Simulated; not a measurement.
Consider vertical energies of changing the electron count of C₃H₈S, SMILES CCSC (the Python package of the program (0.2.0)).

`run_ip.py`:
```python
# -*- coding: utf-8 -*-
"""Vertical ionisation energy and electron affinity of C3H8S."""

import dft
from rdkit import Chem
from rdkit.Chem import AllChem


def energy_of(molecule, charge=0, unpaired=0):
    calc = molecule.calculation().basis(gaussian="def2-SVPD").functional("r2scan")
    if charge:
        calc = calc.charge(charge)
    if unpaired:
        calc = calc.spin("collinear", total=unpaired)
    return calc.run().report["free_energy_ev"]


def main():
    # a force-field geometry from the SMILES
    rd = Chem.AddHs(Chem.MolFromSmiles("CCSC"))
    AllChem.EmbedMolecule(rd, randomSeed=555)
    AllChem.UFFOptimizeMolecule(rd)
    c3h8s = dft.Crystal.molecule()
    for atom, xyz in zip(rd.GetAtoms(), rd.GetConformer().GetPositions()):
        c3h8s = c3h8s.atom(atom.GetSymbol(), xyz.round(5).tolist())

    # total-energy differences at one geometry
    parent = energy_of(c3h8s, 0, 0)
    cation = energy_of(c3h8s, 1, 1)
    print(f"E(N)   = {parent:.5f} eV")
    print(f"E(N-1) = {cation:.5f} eV  (1 unpaired)")
    print(f"vertical ionisation energy {cation - parent:.3f} eV")
    anion = energy_of(c3h8s, -1, 1)
    print(f"E(N+1) = {anion:.5f} eV  (1 unpaired)")
    print(f"vertical electron affinity {parent - anion:.3f} eV" + ("" if anion < parent else " (unbound in this basis)"))
    print(f"fundamental gap IP - EA = {cation + anion - 2 * parent:.3f} eV")


if __name__ == "__main__":
    main()
```

What does it cost to change the electron count at this fixed geometry?

At this unrelaxed geometry removing an electron costs 8.44 eV and an added one is unbound in this basis (by 1.68 eV).

The output:

```console
$ python run_ip.py
E(N)   = -14068.64426 eV
E(N-1) = -14060.20279 eV  (1 unpaired)
vertical ionisation energy 8.441 eV
E(N+1) = -14066.96902 eV  (1 unpaired)
vertical electron affinity -1.675 eV (unbound in this basis)
fundamental gap IP - EA = 10.117 eV
```

Notes:
- Total energies depend on the basis set; only differences at equal settings carry meaning.
- The geometry is a force-field or estimated start, not a minimum of this method, and the basis set is short of its limit. All parts are taken at fixed geometry, without zero-point energy. At an unrelaxed start these energies can be a whole eV from those at the minimum, and a small affinity can change sign.
- A negative electron affinity means that the anion is unbound here; its size hangs on the basis and tends to about zero as the basis grows, and so does its part in any gap built on it.
- The whole script took 100 s on 1 thread of Arm Neoverse V1, on a shared host, peak memory 0.61 GiB.
